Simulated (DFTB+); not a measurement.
**CHNS (isothiocyanic acid) at DFTB2**

What is the energy change on altering one bond length of CHNS (isothiocyanic acid) at DFTB2? 

The calculation is run with DFTB+ 25.1.

10 further runs of the same task are left out: 10 set aside as unsound or not needed.

## Step 1: The molecule

CHNS has 4 atoms, charge 0, and is taken as a singlet. SMILES: `N=C=S`. Geometry: relaxed at PBE0-D4/def2-TZVP.

Bond lengths: N1–C2 1.197 Å, C2–S3 1.563 Å, N1–H4 1.004 Å. Angles: N1–C2–S3 174.4°, C2–N1–H4 132.5°.

## Step 2: Energy and forces at DFTB2

input.xyz

```xyz
4

N     -0.250070     0.634650    -0.475270
C      0.306250    -0.206190     0.170680
S      1.162880    -1.237190     0.975330
H     -1.219070     0.808720    -0.670740
```

dftb_in.hsd

```
Geometry = xyzFormat {
  <<< "input.xyz"
}

Hamiltonian = DFTB {
  SCC = Yes
  SlaterKosterFiles = Type2FileNames {
    Prefix = "slakos/"
    Separator = ""
    Suffix = ".spl"
    LowerCaseTypeName = Yes
  }
  MaxAngularMomentum {
    N = "p"
    C = "p"
    S = "d"
    H = "s"
  }
  SCCTolerance = 1e-08
  MaxSCCIterations = 300
  Filling = Fermi {
    Temperature [Kelvin] = 300
  }
  SpinPolarisation = Colinear {
    UnpairedElectrons = 0
  }
  SpinConstants {
    ShellResolvedSpin = No
    N = -0.026
    C = -0.023
    S = -0.016
    H = -0.072
  }
}

Analysis {
  PrintForces = Yes
}

Options {
  WriteResultsTag = Yes
}

ParserOptions {
  ParserVersion = 14
}
```

Started as:

```console
dftb+ > run.log
```

Output:

```text
|  DFTB+ development version (commit: a23bfb2)

Reading input file 'dftb_in.hsd'
Parser version: 14

--------------------------------------------------------------------------------
Reading SK-files:
./slakos/nn.spl
./slakos/nc.spl
./slakos/ns.spl
./slakos/nh.spl
./slakos/cc.spl
./slakos/cs.spl
./slakos/ch.spl
./slakos/ss.spl
./slakos/sh.spl
./slakos/hh.spl
Done.

Processed input in HSD format written to 'dftb_pin.hsd'

Starting initialization...
--------------------------------------------------------------------------------
OpenMP threads:              1
Chosen random seed:          481685889
Current stacksize:           unlimited
Mode:                        Static calculation
Self consistent charges:     Yes
SCC-tolerance:                 0.100000E-07
Max. scc iterations:                    300
Shell resolved Hubbard:      No
Spin polarisation:           Yes
Nr. of up electrons:             8.000000
Nr. of down electrons:           8.000000
Periodic boundaries:         No
Electronic solver:           Relatively robust
Mixer:                       Broyden mixer
Mixing parameter:                  0.200000
Nr. of chrg. vec. in memory:            300
Max. SCC-cycles:                        300
Electronic temperature:              0.950045E-03 H      0.258520E-01 eV
Initial charges:             Set automatically (system chrg:   0.000E+00)
Included shells:             N:  s, p
                             C:  s, p
                             S:  s, p, d
                             H:  s
Spin coupling constants:     N   1(s)-1(s):  -0.260000E-01
                             N   1(s)-2(p):  -0.260000E-01
                             N   2(p)-1(s):  -0.260000E-01
                             N   2(p)-2(p):  -0.260000E-01
                             C   1(s)-1(s):  -0.230000E-01
                             C   1(s)-2(p):  -0.230000E-01
                             C   2(p)-1(s):  -0.230000E-01
                             C   2(p)-2(p):  -0.230000E-01
                             S   1(s)-1(s):  -0.160000E-01
                             S   1(s)-2(p):  -0.160000E-01
                             S   1(s)-3(d):  -0.160000E-01
                             S   2(p)-1(s):  -0.160000E-01
                             S   2(p)-2(p):  -0.160000E-01
                             S   2(p)-3(d):  -0.160000E-01
                             S   3(d)-1(s):  -0.160000E-01
                             S   3(d)-2(p):  -0.160000E-01
                             S   3(d)-3(d):  -0.160000E-01
                             H   1(s)-1(s):  -0.720000E-01
Extra options:
                             Mulliken analysis
                             Force calculation
Force type                   original

--------------------------------------------------------------------------------

***  Geometry step: 0

 iSCC Total electronic   Diff electronic      SCC error
    1   -0.72309143E+01    0.00000000E+00    0.42632474E+00
    2   -0.71398702E+01   -0.72309143E+01    0.48408055E+00
    3   -0.72437320E+01    0.91044096E-01    0.10372171E+00
    4   -0.72475596E+01   -0.10386179E+00    0.32500991E-01
    5   -0.72474559E+01   -0.38276050E-02    0.31312287E-01
    6   -0.72477208E+01    0.10368157E-03    0.10544768E-01
    7   -0.72477504E+01   -0.26485480E-03    0.22123241E-02
    8   -0.72477507E+01   -0.29677046E-04    0.12647635E-02
    9   -0.72477509E+01   -0.26405158E-06    0.55715419E-03
   10   -0.72477510E+01   -0.22193036E-06    0.56386653E-05
   11   -0.72477510E+01   -0.67926477E-07    0.13636435E-06
   12   -0.72477510E+01   -0.68114403E-11    0.59474718E-08

Total Energy:                       -6.8769966975 H         -187.1326 eV
Extrapolated to 0K:                 -6.8769966975 H         -187.1326 eV
Total Mermin free energy:           -6.8769966975 H         -187.1326 eV
Force related energy:               -6.8769966975 H         -187.1326 eV

--------------------------------------------------------------------------------
--------------------------------------------------------------------------------
SCC                                    +       0.01 ( 83.7%)       0.01 ( 83.3%)
--------------------------------------------------------------------------------
Missing                                +       0.00 ( 16.3%)       0.00 ( 16.7%)
Total                                  =       0.01 (100.0%)       0.01 (100.0%)
--------------------------------------------------------------------------------
```

detailed.out:

```text
Fermi distribution function

Calculation with static geometry

********************************************************************************
 iSCC Total electronic   Diff electronic      SCC error
   12   -0.72477510E+01   -0.68114403E-11    0.59474718E-08
********************************************************************************

 Total charge:     0.00000000

 Atomic gross charges (e)
 Atom           Charge
    1      -0.27748938
    2       0.27679582
    3      -0.24156165
    4       0.24225520

Nr. of electrons (up):      8.00000000
Atom populations (up)
 Atom       Population
    1       2.63874469
    2       1.86160209
    3       3.12078082
    4       0.37887240

l-shell populations (up)
 Atom Sh.   l       Population
    1   1   0       0.70802019
    1   2   1       1.93072450
    2   1   0       0.59599413
    2   2   1       1.26560796
    3   1   0       0.90466079
    3   2   1       2.19317352
    3   3   2       0.02294651
    4   1   0       0.37887240

Orbital populations (up)
 Atom Sh.   l   m       Population  Label
    1   1   0   0       0.70802019  s
    1   2   1  -1       0.66913458  p_y
    1   2   1   0       0.67545046  p_z
    1   2   1   1       0.58613947  p_x
    2   1   0   0       0.59599413  s
    2   2   1  -1       0.41597816  p_y
    2   2   1   0       0.42357753  p_z
    2   2   1   1       0.42605226  p_x
    3   1   0   0       0.90466079  s
    3   2   1  -1       0.70643259  p_y
    3   2   1   0       0.76938481  p_z
    3   2   1   1       0.71735613  p_x
    3   3   2  -2       0.00238866  d_xy
    3   3   2  -1       0.00217967  d_yz
    3   3   2   0       0.00731294  d_z2
    3   3   2   1       0.00287410  d_xz
    3   3   2   2       0.00819114  d_x2-y2
    4   1   0   0       0.37887240  s

Nr. of electrons (down):      8.00000000
Atom populations (down)
 Atom       Population
    1       2.63874469
    2       1.86160209
    3       3.12078082
    4       0.37887240

l-shell populations (down)
 Atom Sh.   l       Population
    1   1   0       0.70802019
    1   2   1       1.93072450
    2   1   0       0.59599413
    2   2   1       1.26560796
    3   1   0       0.90466079
    3   2   1       2.19317352
    3   3   2       0.02294651
    4   1   0       0.37887240

Orbital populations (down)
 Atom Sh.   l   m       Population  Label
    1   1   0   0       0.70802019  s
    1   2   1  -1       0.66913458  p_y
    1   2   1   0       0.67545046  p_z
    1   2   1   1       0.58613947  p_x
    2   1   0   0       0.59599413  s
    2   2   1  -1       0.41597816  p_y
    2   2   1   0       0.42357753  p_z
    2   2   1   1       0.42605226  p_x
    3   1   0   0       0.90466079  s
    3   2   1  -1       0.70643259  p_y
    3   2   1   0       0.76938481  p_z
    3   2   1   1       0.71735613  p_x
    3   3   2  -2       0.00238866  d_xy
    3   3   2  -1       0.00217967  d_yz
    3   3   2   0       0.00731294  d_z2
    3   3   2   1       0.00287410  d_xz
    3   3   2   2       0.00819114  d_x2-y2
    4   1   0   0       0.37887240  s

Spin  up
Fermi level:                        -0.1615707620 H           -4.3966 eV
Band energy:                        -3.5831352655 H          -97.5021 eV
TS:                                  0.0000000000 H            0.0000 eV
Band free energy (E-TS):            -3.5831352655 H          -97.5021 eV
Extrapolated E(0K):                 -3.5831352655 H          -97.5021 eV
Input / Output electrons (up):      8.0000000000      8.0000000000

Spin  down
Fermi level:                        -0.1615707620 H           -4.3966 eV
Band energy:                        -3.5831352655 H          -97.5021 eV
TS:                                  0.0000000000 H            0.0000 eV
Band free energy (E-TS):            -3.5831352655 H          -97.5021 eV
Extrapolated E(0K):                 -3.5831352655 H          -97.5021 eV
Input / Output electrons (down):      8.0000000000      8.0000000000

Energy H0:                          -7.2574907277 H         -197.4864 eV
Energy SCC:                          0.0097397319 H            0.2650 eV
Energy SPIN:                         0.0000000000 H            0.0000 eV
Total Electronic energy:            -7.2477509959 H         -197.2213 eV
Repulsive energy:                    0.3707542983 H           10.0887 eV
Total energy:                       -6.8769966975 H         -187.1326 eV
Extrapolated to 0:                  -6.8769966975 H         -187.1326 eV
Total Mermin free energy:           -6.8769966975 H         -187.1326 eV
Force related energy:               -6.8769966975 H         -187.1326 eV

Non-constrained calculation

SCC converged

Total Forces
    1     -0.006330817633      0.022556797792     -0.016707086839
    2      0.014737725752     -0.023052999356      0.017672426191
    3      0.007184335233     -0.006401603140      0.005131137631
    4     -0.015591243351      0.006897804704     -0.006096476983

Maximal derivative component:        0.230530E-01 au

Dipole moment:   -0.79760188    0.49433931   -0.41378704 au
Dipole moment:   -2.02730193    1.25648531   -1.05174184 Debye
```

Run time: 0.1 s. Hardware: 1 thread of Intel Xeon Platinum 8259CL at 2.50GHz (Skylake/Cascade Lake), shared host.

## Step 3: The distorted shape at the same level

dftb_in.hsd

```
Geometry = GenFormat {
  4 C
  N C S H
     1  1     -0.104708      0.608537     -0.445947
     2  2      0.451612     -0.232303      0.200003
     3  3      1.308242     -1.263303      1.004653
     4  4     -1.219070      0.808720     -0.670740
}

Hamiltonian = DFTB {
  SCC = Yes
  SlaterKosterFiles = Type2FileNames {
    Prefix = "slakos/"
    Separator = ""
    Suffix = ".spl"
    LowerCaseTypeName = Yes
  }
  MaxAngularMomentum = {
    N = "p"
    C = "p"
    S = "d"
    H = "s"
  }
  SCCTolerance = 1e-08
  MaxSCCIterations = 300
  Filling = Fermi {
    Temperature [K] = 300
  }
  SpinPolarisation = Colinear {
    UnpairedElectrons = 0
  }
  SpinConstants = {
    ShellResolvedSpin = No
    N = -0.026
    C = -0.023
    S = -0.016
    H = -0.072
  }
}

Analysis = {
  PrintForces = Yes
}

Options = {
  WriteResultsTag = Yes
}

ParserOptions = {
  ParserVersion = 14
}
```

Started as:

```console
dftb+ > output.log
```

Output:

```text
|  DFTB+ development version (commit: a23bfb2)

Reading input file 'dftb_in.hsd'
Parser version: 14

--------------------------------------------------------------------------------
Reading SK-files:
./slakos/nn.spl
./slakos/nc.spl
./slakos/ns.spl
./slakos/nh.spl
./slakos/cc.spl
./slakos/cs.spl
./slakos/ch.spl
./slakos/ss.spl
./slakos/sh.spl
./slakos/hh.spl
Done.

Processed input in HSD format written to 'dftb_pin.hsd'

Starting initialization...
--------------------------------------------------------------------------------
OpenMP threads:              1
Chosen random seed:          481686136
Current stacksize:           unlimited
Mode:                        Static calculation
Self consistent charges:     Yes
SCC-tolerance:                 0.100000E-07
Max. scc iterations:                    300
Shell resolved Hubbard:      No
Spin polarisation:           Yes
Nr. of up electrons:             8.000000
Nr. of down electrons:           8.000000
Periodic boundaries:         No
Electronic solver:           Relatively robust
Mixer:                       Broyden mixer
Mixing parameter:                  0.200000
Nr. of chrg. vec. in memory:            300
Max. SCC-cycles:                        300
Electronic temperature:              0.950045E-03 H      0.258520E-01 eV
Initial charges:             Set automatically (system chrg:   0.000E+00)
Included shells:             N:  s, p
                             C:  s, p
                             S:  s, p, d
                             H:  s
Spin coupling constants:     N   1(s)-1(s):  -0.260000E-01
                             N   1(s)-2(p):  -0.260000E-01
                             N   2(p)-1(s):  -0.260000E-01
                             N   2(p)-2(p):  -0.260000E-01
                             C   1(s)-1(s):  -0.230000E-01
                             C   1(s)-2(p):  -0.230000E-01
                             C   2(p)-1(s):  -0.230000E-01
                             C   2(p)-2(p):  -0.230000E-01
                             S   1(s)-1(s):  -0.160000E-01
                             S   1(s)-2(p):  -0.160000E-01
                             S   1(s)-3(d):  -0.160000E-01
                             S   2(p)-1(s):  -0.160000E-01
                             S   2(p)-2(p):  -0.160000E-01
                             S   2(p)-3(d):  -0.160000E-01
                             S   3(d)-1(s):  -0.160000E-01
                             S   3(d)-2(p):  -0.160000E-01
                             S   3(d)-3(d):  -0.160000E-01
                             H   1(s)-1(s):  -0.720000E-01
Extra options:
                             Mulliken analysis
                             Force calculation
Force type                   original

--------------------------------------------------------------------------------

***  Geometry step: 0

 iSCC Total electronic   Diff electronic      SCC error
    1   -0.71881809E+01    0.00000000E+00    0.42707711E+00
    2   -0.71104524E+01   -0.71881809E+01    0.46003718E+00
    3   -0.72013086E+01    0.77728455E-01    0.10149466E+00
    4   -0.72044630E+01   -0.90856140E-01    0.35926946E-01
    5   -0.72046136E+01   -0.31544931E-02    0.21615024E-01
    6   -0.72047150E+01   -0.15056091E-03    0.10474675E-01
    7   -0.72047430E+01   -0.10136396E-03    0.21312773E-02
    8   -0.72047430E+01   -0.27987559E-04    0.16917414E-02
    9   -0.72047435E+01   -0.22306025E-07    0.45259498E-03
   10   -0.72047435E+01   -0.49109186E-06    0.24461498E-05
   11   -0.72047435E+01   -0.47256372E-07    0.78871885E-06
   12   -0.72047435E+01   -0.12461143E-11    0.39516888E-08

Total Energy:                       -6.8657017632 H         -186.8253 eV
Extrapolated to 0K:                 -6.8657017632 H         -186.8253 eV
Total Mermin free energy:           -6.8657017632 H         -186.8253 eV
Force related energy:               -6.8657017632 H         -186.8253 eV

--------------------------------------------------------------------------------
--------------------------------------------------------------------------------
--------------------------------------------------------------------------------
Missing                                +       0.01 (100.0%)       0.01 (100.0%)
Total                                  =       0.01 (100.0%)       0.01 (100.0%)
--------------------------------------------------------------------------------
```

detailed.out:

```text
Fermi distribution function

Calculation with static geometry

********************************************************************************
 iSCC Total electronic   Diff electronic      SCC error
   12   -0.72047435E+01   -0.12461143E-11    0.39516888E-08
********************************************************************************

 Total charge:     0.00000000

 Atomic gross charges (e)
 Atom           Charge
    1      -0.27459154
    2       0.27583549
    3      -0.24024560
    4       0.23900164

Nr. of electrons (up):      8.00000000
Atom populations (up)
 Atom       Population
    1       2.63729577
    2       1.86208226
    3       3.12012280
    4       0.38049918

l-shell populations (up)
 Atom Sh.   l       Population
    1   1   0       0.72391234
    1   2   1       1.91338343
    2   1   0       0.59489062
    2   2   1       1.26719163
    3   1   0       0.90493160
    3   2   1       2.19153474
    3   3   2       0.02365646
    4   1   0       0.38049918

Orbital populations (up)
 Atom Sh.   l   m       Population  Label
    1   1   0   0       0.72391234  s
    1   2   1  -1       0.67035053  p_y
    1   2   1   0       0.67381166  p_z
    1   2   1   1       0.56922124  p_x
    2   1   0   0       0.59489062  s
    2   2   1  -1       0.41556757  p_y
    2   2   1   0       0.42375057  p_z
    2   2   1   1       0.42787349  p_x
    3   1   0   0       0.90493160  s
    3   2   1  -1       0.70524701  p_y
    3   2   1   0       0.77089514  p_z
    3   2   1   1       0.71539259  p_x
    3   3   2  -2       0.00246309  d_xy
    3   3   2  -1       0.00226963  d_yz
    3   3   2   0       0.00754328  d_z2
    3   3   2   1       0.00296081  d_xz
    3   3   2   2       0.00841966  d_x2-y2
    4   1   0   0       0.38049918  s

Nr. of electrons (down):      8.00000000
Atom populations (down)
 Atom       Population
    1       2.63729577
    2       1.86208226
    3       3.12012280
    4       0.38049918

l-shell populations (down)
 Atom Sh.   l       Population
    1   1   0       0.72391234
    1   2   1       1.91338343
    2   1   0       0.59489062
    2   2   1       1.26719163
    3   1   0       0.90493160
    3   2   1       2.19153474
    3   3   2       0.02365646
    4   1   0       0.38049918

Orbital populations (down)
 Atom Sh.   l   m       Population  Label
    1   1   0   0       0.72391234  s
    1   2   1  -1       0.67035053  p_y
    1   2   1   0       0.67381166  p_z
    1   2   1   1       0.56922124  p_x
    2   1   0   0       0.59489062  s
    2   2   1  -1       0.41556757  p_y
    2   2   1   0       0.42375057  p_z
    2   2   1   1       0.42787349  p_x
    3   1   0   0       0.90493160  s
    3   2   1  -1       0.70524701  p_y
    3   2   1   0       0.77089514  p_z
    3   2   1   1       0.71539259  p_x
    3   3   2  -2       0.00246309  d_xy
    3   3   2  -1       0.00226963  d_yz
    3   3   2   0       0.00754328  d_z2
    3   3   2   1       0.00296081  d_xz
    3   3   2   2       0.00841966  d_x2-y2
    4   1   0   0       0.38049918  s

Spin  up
Fermi level:                        -0.1626275271 H           -4.4253 eV
Band energy:                        -3.5417355093 H          -96.3755 eV
TS:                                  0.0000000000 H            0.0000 eV
Band free energy (E-TS):            -3.5417355093 H          -96.3755 eV
Extrapolated E(0K):                 -3.5417355093 H          -96.3755 eV
Input / Output electrons (up):      8.0000000000      8.0000000000

Spin  down
Fermi level:                        -0.1626275271 H           -4.4253 eV
Band energy:                        -3.5417355093 H          -96.3755 eV
TS:                                  0.0000000000 H            0.0000 eV
Band free energy (E-TS):            -3.5417355093 H          -96.3755 eV
Extrapolated E(0K):                 -3.5417355093 H          -96.3755 eV
Input / Output electrons (down):      8.0000000000      8.0000000000

Energy H0:                          -7.2152368712 H         -196.3366 eV
Energy SCC:                          0.0104933539 H            0.2855 eV
Energy SPIN:                         0.0000000000 H            0.0000 eV
Total Electronic energy:            -7.2047435173 H         -196.0510 eV
Repulsive energy:                    0.3390417541 H            9.2258 eV
Total energy:                       -6.8657017632 H         -186.8253 eV
Extrapolated to 0:                  -6.8657017632 H         -186.8253 eV
Total Mermin free energy:           -6.8657017632 H         -186.8253 eV
Force related energy:               -6.8657017632 H         -186.8253 eV

Non-constrained calculation

SCC converged

Total Forces
    1     -0.096968132187      0.044838363768     -0.039312689367
    2      0.010262946525     -0.023836097930      0.017912957566
    3      0.008029693422     -0.007143530180      0.005726730708
    4      0.078675492239     -0.013858735658      0.015673001093

Maximal derivative component:        0.969681E-01 au

Dipole moment:   -0.85479217    0.50193366   -0.42339353 au
Dipole moment:   -2.17266515    1.27578821   -1.07615911 Debye
```

Run time: 0.1 s. Hardware: 1 thread of Intel Xeon Platinum 8259CL at 2.50GHz (Skylake/Cascade Lake), shared host.

## Step 4: Outcome

At DFTB2:

| quantity | value |
| --- | --- |
| first shape: total energy | -6.87700 Eh |
| first shape: dipole moment | 2.61 D |
| first shape: HOMO energy | -6.32 eV |
| first shape: LUMO energy | -2.48 eV |
| first shape: HOMO–LUMO gap | 3.84 eV |
| first shape: largest force on an atom | 1.675 eV/Å |
| distorted shape: total energy | -6.86570 Eh |
| distorted shape: dipole moment | 2.74 D |
| distorted shape: HOMO energy | -6.27 eV |
| distorted shape: LUMO energy | -2.58 eV |
| distorted shape: HOMO–LUMO gap | 3.68 eV |
| distorted shape: largest force on an atom | 5.854 eV/Å |
| energy change with the N1–H4 bond stretched from 1.004 to 1.154 Å | 0.307 eV |

**Reading.** With the N1–H4 bond stretched from 1.004 to 1.154 Å the energy rises by 0.31 eV (29.7 kJ/mol). The first shape isn't relaxed at this level, so the change isn't measured from a minimum. The largest force (first shape) is 1.67 eV/Å: the shape isn't a stationary point for this species at this level. The dipole (first shape) comes from point charges on the atoms alone, without atomic dipoles, so it is partial. The dipole (distorted shape) comes from point charges on the atoms alone, without atomic dipoles, so it is partial. Mulliken charges (distorted shape) run from -0.27 on N1 to +0.28 on C2.
